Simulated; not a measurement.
Input file:

```yaml
crystal:
  periodic: [false, false, false]
  atoms:
    - {symbol: Si, position_ang: [0.000000, 0.362723, 1.080458]}
    - {symbol: Mg, position_ang: [0.000000, -0.497313, -1.304995]}
    - {symbol: H, position_ang: [0.000000, 1.884973, 1.361877]}
basis:
  gaussian: {orbitals: 6-31G}
magnetization: {spin_polarized: false, initial_magnetization: 1}
correlation: {method: sc_nevpt2, electrons: outside_noble_gas, active_space: {window: {electrons: 5, orbitals: 5}, states: [{multiplicity: 2, weights: [1, 1, 1]}]}}
accuracy: high
output: {forces: true}
```

```sh
$ dft run in.yaml --threads 1 --pin off --events-out ev --progress --plain --max-ram 2393MiB
```

Output:

```
595 factors; integrals over basis functions are off by at most 3.8e-9 eV
mean field evaluation 1: about -13305.4538 eV, gradient 6.0e0 eV
mean field evaluation 2: about -13305.4630 eV, gradient 6.0e0 eV
mean field evaluation 4: about -13305.8232 eV, gradient 9.8e-1 eV
mean field evaluation 8: about -13305.8411 eV, gradient 6.7e-4 eV
mean field evaluation 16: about -13304.1181 eV, gradient 7.2e0 eV
mean field evaluation 32: about -13305.8404 eV, gradient 2.0e-1 eV
mean field evaluation 64: about -13300.9569 eV, gradient 5.4e0 eV
mean field evaluation 96: about -13305.6391 eV, gradient 3.3e-8 eV
mean field -13305.84111249 eV, -488.9806418611 hartree, gradient 2.8e-8 eV, S^2 0.750000; 8 other end points of the search recorded, 0 dependent functions left out
reference -13305.84111249 eV, -488.9806418611 hartree; 14, 13 occupied and 14, 15 virtual orbitals, 595 factors
state -13307.20449540 eV, -489.0307452589 hartree
state -13306.24789632 eV, -488.9955908909 hartree
state -13305.75193355 eV, -488.9773645954 hartree
state -13307.20449540 eV, -489.0307452589 hartree; corrected -13308.01270307 eV, -489.0604463429 hartree
state -13306.24789632 eV, -488.9955908909 hartree; corrected -13307.07593558 eV, -489.0260207725 hartree
state -13305.75193355 eV, -488.9773645954 hartree; corrected -13306.52615806 eV, -489.0058168214 hartree
state -13306.89170765 eV, -489.0192505208 hartree
state -13306.12914817 eV, -488.9912269771 hartree
state -13305.47144440 eV, -488.9670568092 hartree
state -13306.89170765 eV, -489.0192505208 hartree; corrected -13307.93008209 eV, -489.0574100780 hartree
state -13306.12914817 eV, -488.9912269771 hartree; corrected -13307.12633462 eV, -489.0278729032 hartree
state -13305.47144440 eV, -488.9670568092 hartree; corrected -13306.45124527 eV, -489.0030638270 hartree
state -13307.20449540 eV, -489.0307452589 hartree; corrected -13308.01270307 eV, -489.0604463429 hartree
state -13306.24789632 eV, -488.9955908909 hartree; corrected -13307.07593558 eV, -489.0260207725 hartree
state -13305.75193355 eV, -488.9773645954 hartree; corrected -13306.52615806 eV, -489.0058168214 hartree
2 active orbitals were swapped for others, from the solution at -13306.16408518 eV, -488.9925108885 hartree to that at -13306.40142845 eV, -489.0012330927 hartree; typed "places" are swapped only where nearly empty or full, and so, without "given_window_search", are "orbital_numbers", "shells" and a window whose orbitals a file names under [Active]
the calculation of the forces begins
Total energy: -13307.20493224 eV, -489.0307613123 hartree
Atom 0 at     0.000000     0.362723     1.080458 Å, force    -0.000000    -0.057632     0.731188 eV/Å
Atom 1 at     0.000000    -0.497313    -1.304995 Å, force     0.000000    -0.197098    -0.694671 eV/Å
Atom 2 at     0.000000     1.884973     1.361877 Å, force    -0.000000     0.254731    -0.036516 eV/Å
Dipole moment:     0.000000    -0.085360    -0.407231 e Å
```

The total printed last is the weighted mean of the 3 states, 0.808 eV above the lowest of them, and is no single state's energy.

Forces (eV/Å):
```
Si   0.000 -0.058  0.731
Mg   0.000 -0.197 -0.695
H    0.000  0.255 -0.037
```

Ran on 1 thread of Intel Xeon, shared host: 3.1 s wall, 0.1 GiB peak host memory.
